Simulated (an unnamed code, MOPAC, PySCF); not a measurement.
Noncovalent pair: H2O (SMILES O) (first 3 atoms) with H2O (SMILES O); geometry from B3LYP-D3(BJ)/def2-TZVP, rigid monomers moved along the line of their centres of mass till O1···H5 is 2.70 Å.
(charge 0, multiplicity 1):
```xyz
6

O     -0.092     0.246     0.605
H      0.778     0.273     0.192
H     -0.551    -0.498     0.199
O      0.352    -0.507     4.167
H      0.191    -0.231     3.251
H     -0.044     0.178     4.714
```

Monomers are frozen at their geometry in the pair; levels with a basis set take the counterpoise correction. Rows marked so take none.

Cores are frozen in the correlated methods. CBS(a, b) extrapolates the correlation energy as X⁻³ and adds the Hartree–Fock energy of set b. Rows in 3-21G, 6-31G* carry no dispersion term and start afresh at each structure (6-31G* with six Cartesian d functions). The state that PM3, PM6, PM7 reach isn't checked; PM7 holds dispersion and hydrogen-bond terms.

Programs: unnamed code; MOPAC for PM3, PM6, PM7 (differences of heats of formation); PySCF for 3-21G rows, 6-31G* rows, the dispersion terms.

Other levels give for the interaction energy: PBE/def2-TZVPPD -11.9; B3LYP/def2-TZVPPD -10.8; B3LYP-D3(BJ)/def2-TZVPPD -12.2; wB97M-V/def2-TZVPPD -12.0; MP2/CBS(aug-cc-pVTZ, aug-cc-pVQZ) + ΔCCSD(T)/aug-cc-pVTZ -12.1 kJ/mol.

### Question
What do these common cheap choices give for the same quantity: PM3, PM6, PM7, HF/3-21G (no counterpoise), HF/6-31G*, BP86/6-31G* (no counterpoise), B3LYP/6-31G*, B3LYP/6-31G* (no counterpoise)?

### Answer
PM3 -6.0; PM6 -8.9; PM7 -14.3; HF/3-21G (no counterpoise) -21.4; HF/6-31G* -13.3; BP86/6-31G* (no counterpoise) -16.7; B3LYP/6-31G* -13.3; B3LYP/6-31G* (no counterpoise) -18.0 kJ/mol. They span -21.4 to -6.0 kJ/mol.
